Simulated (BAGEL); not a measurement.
# C3H3FN+ (SMILES C[c+]1nc1F): RI-MP2/cc-pVDZ (density fitting with qzvpp-jkfit)

What is the energy change on altering one bond length of C3H3FN+ at RI-MP2/cc-pVDZ (density fitting with qzvpp-jkfit)? 

The calculation is run with BAGEL 1.2.2.

1 further run of the same task is left out (set aside as unsound or not needed). Runs told in other sessions of the task aren't counted.

### Step 1. Starting point

C3H3FN+ has 8 atoms, charge +1, and is taken as a singlet. SMILES: `C[c+]1nc1F`. The coordinates come from a GFN2-xTB relaxation.

Bond lengths: C1–C2 1.407 Å, C2–N3 1.370 Å, C2–C4 1.385 Å, N3–C4 1.315 Å, C4–F5 1.251 Å, C1–H6 1.090 Å, C1–H7 1.102 Å, C1–H8 1.102 Å. Some angles: C1–C2–N3 145.5°, C1–C2–C4 157.4°, N3–C2–C4 57.0°, C2–N3–C4 62.0°, C2–C4–N3 60.9°, C2–C4–F5 153.4°, N3–C4–F5 145.6°, C2–C1–H6 114.0°, C2–C1–H7 109.3°, C2–C1–H8 109.1°.

### Step 2. A single-point energy at RI-MP2/cc-pVDZ (density fitting with qzvpp-jkfit)

Input file calc.json:

```json
{ "bagel": [

{
  "title": "molecule",
  "basis": "cc-pvdz.json",
  "df_basis": "qzvpp-jkfit",
  "angstrom": "true",
  "geometry": [
    { "atom": "C", "xyz": [   -0.832700,   -0.532420,    0.544270 ] },
    { "atom": "C", "xyz": [    0.268230,   -0.014620,   -0.162890 ] },
    { "atom": "N", "xyz": [    1.412850,   -0.319110,   -0.852260 ] },
    { "atom": "C", "xyz": [    1.090790,    0.949520,   -0.721740 ] },
    { "atom": "F", "xyz": [    1.413460,    2.129180,   -0.984680 ] },
    { "atom": "H", "xyz": [   -1.503420,    0.229600,    0.940930 ] },
    { "atom": "H", "xyz": [   -0.471850,   -1.203580,    1.340210 ] },
    { "atom": "H", "xyz": [   -1.377350,   -1.238560,   -0.103830 ] }
  ]
},
{ "title": "hf", "charge": 1 },
{ "title": "mp2", "charge": 1, "ncore": 5 }

]}
```

The basis set cc-pVDZ is read from a file made from the Basis Set Exchange's data (not shown).

Launch:

```sh
$ BAGEL_NUM_THREADS=1 BAGEL calc.json > calc.out
```

Standard output:

```text
* using 1 threads per process

  ===============================================================
  ===============================================================

  *** Geometry ***

  { "atom" : "C", "xyz" : [     -1.573575,     -1.006128,      1.028521 ] },
  { "atom" : "C", "xyz" : [      0.506881,     -0.027628,     -0.307817 ] },
  { "atom" : "N", "xyz" : [      2.669900,     -0.603031,     -1.610538 ] },
  { "atom" : "C", "xyz" : [      2.061294,      1.794333,     -1.363891 ] },
  { "atom" : "F", "xyz" : [      2.671052,      4.023567,     -1.860776 ] },
  { "atom" : "H", "xyz" : [     -2.841052,      0.433881,      1.778100 ] },
  { "atom" : "H", "xyz" : [     -0.891667,     -2.274437,      2.532630 ] },
  { "atom" : "H", "xyz" : [     -2.602814,     -2.340539,     -0.196210 ] },

  Number of auxiliary basis functions:      433

  Since a DF basis is specified, we compute 2- and 3-index integrals:
    o Being stored without compression. Storage requirement is 0.025 GB

  Number of basis functions:       85
  Number of electrons      :       37

    * METHOD: MOLECULE                             0.17

  *** RHF ***

  === Nuclear Repulsion ===
   154.7415038791

      * DIIS with orbital gradients will be used.

  === RHF iteration (cc-pvdz.json) ===
      0       -268.69876907          0.01610098           0.05
      1       -268.82458889          0.01010498           0.05
      2       -268.87861531          0.00173379           0.05
      3       -268.88133897          0.00053363           0.05
      4       -268.88154673          0.00018291           0.05
      5       -268.88158529          0.00007592           0.05
      6       -268.88159301          0.00003929           0.05
      7       -268.88159523          0.00001050           0.05
      8       -268.88159541          0.00000427           0.05
      9       -268.88159542          0.00000178           0.05
     10       -268.88159542          0.00000070           0.05
     11       -268.88159542          0.00000024           0.05
     12       -268.88159542          0.00000008           0.04
     13       -268.88159542          0.00000004           0.08
     14       -268.88159542          0.00000002           0.04
     15       -268.88159542          0.00000001           0.04
    * SCF iteration converged.

    * Permanent dipole moment:
           (    0.952982,     0.451710,    -0.606342) a.u.

    * METHOD: HF                                   0.89

  *** RHF ***

  === Nuclear Repulsion ===
   154.7415038791

      * DIIS with orbital gradients will be used.

  === RHF iteration (cc-pvdz.json) ===
      0       -268.88159542          0.00000001           0.04
    * SCF iteration converged.

    * Permanent dipole moment:
           (    0.952982,     0.451709,    -0.606343) a.u.

  === DF-MP2 calculation ===

    * freezing 5 orbitals
    * 3-index integral transformation done
    * assembly done

      MP2 correlation energy:   -0.7080102758      0.04

      MP2 total energy:       -269.5896056989

    * METHOD: MP2                                  0.14

  ===============================================================
```

Wall time 1.5 s (1 thread of Arm Neoverse V2, shared host); peak memory 0.1 GiB.

### Step 3. The distorted shape

Input file job.json:

```json
{ "bagel": [

{
  "title": "molecule",
  "basis": "cc-pvdz.json",
  "df_basis": "qzvpp-jkfit",
  "angstrom": "true",
  "geometry": [
    { "atom": "C", "xyz": [   -1.121372,    0.004493,   -0.092464 ] },
    { "atom": "C", "xyz": [   -0.020442,    0.522293,   -0.799624 ] },
    { "atom": "N", "xyz": [    1.124178,    0.217803,   -1.488994 ] },
    { "atom": "C", "xyz": [    0.802118,    1.486433,   -1.358474 ] },
    { "atom": "F", "xyz": [    1.124788,    2.666093,   -1.621414 ] },
    { "atom": "H", "xyz": [   -1.792092,    0.766513,    0.304196 ] },
    { "atom": "H", "xyz": [   -0.471850,   -1.203580,    1.340210 ] },
    { "atom": "H", "xyz": [   -1.666022,   -0.701647,   -0.740564 ] }
  ]
},
{ "title": "hf", "charge": 1 },
{ "title": "mp2", "charge": 1, "ncore": 5 }

]}
```

The basis set cc-pVDZ is read from a file made from the Basis Set Exchange's data (not shown).

Launch:

```sh
$ BAGEL_NUM_THREADS=1 BAGEL job.json > job.out
```

Standard output:

```text
* using 1 threads per process

  ===============================================================
  ===============================================================

  *** Geometry ***

  { "atom" : "C", "xyz" : [     -2.119086,      0.008491,     -0.174732 ] },
  { "atom" : "C", "xyz" : [     -0.038630,      0.986991,     -1.511070 ] },
  { "atom" : "N", "xyz" : [      2.124389,      0.411588,     -2.813791 ] },
  { "atom" : "C", "xyz" : [      1.515783,      2.808951,     -2.567144 ] },
  { "atom" : "F", "xyz" : [      2.125541,      5.038186,     -3.064028 ] },
  { "atom" : "H", "xyz" : [     -3.386563,      1.448500,      0.574847 ] },
  { "atom" : "H", "xyz" : [     -0.891667,     -2.274437,      2.532630 ] },
  { "atom" : "H", "xyz" : [     -3.148325,     -1.325921,     -1.399463 ] },

  Number of auxiliary basis functions:      433

  Since a DF basis is specified, we compute 2- and 3-index integrals:
    o Being stored without compression. Storage requirement is 0.025 GB

  Number of basis functions:       85
  Number of electrons      :       37

    * METHOD: MOLECULE                             0.17

  *** RHF ***

  === Nuclear Repulsion ===
   152.4048746470

      * DIIS with orbital gradients will be used.

  === RHF iteration (cc-pvdz.json) ===
      0       -268.55235325          0.01561551           0.05
      1       -268.68044188          0.00999516           0.04
      2       -268.73444608          0.00177985           0.04
      3       -268.73755318          0.00057915           0.05
      4       -268.73781345          0.00022184           0.05
      5       -268.73786905          0.00008448           0.05
      6       -268.73788027          0.00004030           0.05
      7       -268.73788254          0.00001320           0.05
      8       -268.73788279          0.00000637           0.05
      9       -268.73788283          0.00000256           0.05
     10       -268.73788283          0.00000118           0.04
     11       -268.73788283          0.00000043           0.05
     12       -268.73788283          0.00000017           0.04
     13       -268.73788283          0.00000009           0.11
     14       -268.73788283          0.00000004           0.05
     15       -268.73788283          0.00000002           0.04
     16       -268.73788283          0.00000001           0.04
    * SCF iteration converged.

    * Permanent dipole moment:
           (    0.973954,     0.692542,    -0.902749) a.u.

    * METHOD: HF                                   0.96

  *** RHF ***

  === Nuclear Repulsion ===
   152.4048746470

      * DIIS with orbital gradients will be used.

  === RHF iteration (cc-pvdz.json) ===
      0       -268.73788283          0.00000001           0.04
    * SCF iteration converged.

    * Permanent dipole moment:
           (    0.973954,     0.692542,    -0.902749) a.u.

  === DF-MP2 calculation ===

    * freezing 5 orbitals
    * 3-index integral transformation done
    * assembly done

      MP2 correlation energy:   -0.7257700458      0.04

      MP2 total energy:       -269.4636528787

    * METHOD: MP2                                  0.14

  ===============================================================
```

Wall time 1.5 s (1 thread of Arm Neoverse V2, shared host); peak memory 0.1 GiB.

### Step 4. What came out

Level: RI-MP2/cc-pVDZ (density fitting with qzvpp-jkfit), 5 core orbitals frozen.

```
                                                         quantity          value
                                        first shape: total energy  -269.58961 Eh
         first shape: correlation energy (5 core orbitals frozen)     -708.0 mEh
                                    distorted shape: total energy  -269.46365 Eh
     distorted shape: correlation energy (5 core orbitals frozen)     -725.8 mEh
energy change with the C1–H7 bond stretched from 1.102 to 1.983 Å       3.427 eV
```

What this shows: With the C1–H7 bond stretched from 1.102 to 1.983 Å the energy rises by 3.43 eV (331 kJ/mol). The first shape isn't relaxed at this level, so the change isn't measured from a minimum.
